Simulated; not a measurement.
Basis-set extrapolation for C4H7FS, SMILES `CC(=S)C(C)F` (PBE0-D4/def2-TZVP geometry, frozen core, the Gaussian-basis code of the program). Multiplicity 1, RHF reference.

```json
{"": "HF", "def2-TZVPP": "-652.612799", "def2-QZVPP": "-652.635339"}
{"": "MP2 correlation", "def2-TZVPP": "-1.095935", "def2-QZVPP": "-1.178249"}
{"": "CCSD(T) correlation", "def2-TZVPP": "-1.193125", "def2-QZVPP": "not run"}
```

Energies in hartree. Use E(X) = E(∞) + A·exp(−7.88·√X) for Hartree–Fock and E(X) = E(∞) + B·X^(−2.97) for correlation, with X = 3 and 4, and add CCSD(T) minus MP2 of the smaller set to the MP2 limit.

Q: What is the CCSD(T) energy at the basis-set limit?

A: HF limit: -652.635339 + (-0.022540) × 0.13774 = -652.63844. MP2 limit: -1.178249 + (-0.082314) × 0.74074 = -1.23922. Higher-order term: -1.193125 − (-1.095935) = -0.09719. Total: -653.97485 hartree, 443.5 kJ/mol below CCSD(T)/def2-TZVPP.

Wall-clock times of runs on this molecule (13 atoms): PBE0-D4/def2-TZVPP single point, 2.7 s; PBE0-D4/def2-TZVP relaxation, 12 s. They ran on one NVIDIA H100 GPU, with 2 threads of AMD EPYC 7R13. The hosts and some GPUs were shared, and the program was a development build.
